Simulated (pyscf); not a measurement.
**Hydrogen abstraction: H₃C–Al(OH)–OH (SMILES [CH3][Al]([OH])[OH]) + CH₃• (SMILES [CH3]) → •H₂C–Al(OH)–OH (SMILES [CH2][Al]([OH])[OH]) + CH₄ (SMILES C)**

Gas phase, doublet surface, charge 0. Bonds broken: C1–H5. Bonds formed: H5–C10. Structures and frequencies: ωB97X-D3(BJ)/def2-SVP in PySCF.

Transition state (Å):

```xyz
13

C      0.4794     0.7786    -0.3326
Al    -1.1995    -0.0252    -0.8045
O     -1.3039    -1.7259    -0.8935
O     -2.5536     0.9863    -1.0374
H      0.4280     0.8761     0.9682
H      0.6416     1.8226    -0.6389
H      1.3889     0.1803    -0.4904
H     -2.0681    -2.2752    -1.0710
H     -3.4588     0.7478    -1.2395
C      0.4449     1.0186     2.3558
H     -0.4450     1.6219     2.5755
H      0.3921    -0.0096     2.7355
H      1.3908     1.5260     2.5793
```

One imaginary mode, 1732i cm⁻¹; descent along it reached the two sides named, in the forms told below.

```
bond    change  reactant side (Å)  saddle  product side
------  ------  -----------------  ------  ------------
C1–H5   breaks              1.101   1.305           3.2
H5–C10   forms                3.0   1.395         1.099
```

Electronic energies relative to the separated reactants (kJ/mol):

```csv
level,barrier,reaction energy,reverse barrier
ωB97X-D3(BJ)/def2-TZVP,50.2,-28.6,78.8
PBE/def2-TZVP,28.4,-25.9,54.4
r²SCAN/def2-TZVP,41.8,-25.2,67.0
B3LYP-D3(BJ)/def2-TZVP,41.7,-27.8,69.6
PBE0-D3(BJ)/def2-TZVP,39.5,-25.6,65.1
M06-2X/def2-TZVP,53.9,-26.6,80.5
ωB97M-D3(BJ)/def2-TZVP,55.5,-26.2,81.7
HF/def2-TZVP,115.0,-30.8,145.9
```

With ωB97M-D3(BJ)/def2-TZVP energies and thermal terms (ideal gas, 1 atm, RRHO with modes under 100 cm⁻¹ raised to 100, one conformer, R ln 2 for chiral ones without a mode under 150 cm⁻¹), in kJ/mol:

```csv
T (K),ΔH‡,ΔG‡,ΔH,ΔG
298,50.3,91.5,-21.4,-17.2
600,51.5,133.1,-22.9,-12.3
900,54.6,173.3,-23.9,-6.7
1200,58.1,212.3,-24.5,-0.9
```

On the reactant side the descent ends in a complex (not fully relaxed), 28.9 kJ/mol under the separated species and 79.0 kJ/mol under the saddle at ωB97X-D3(BJ)/def2-TZVP. One saddle was located; it need not be the lowest between these sides. The angle at the transferred H is 177°.
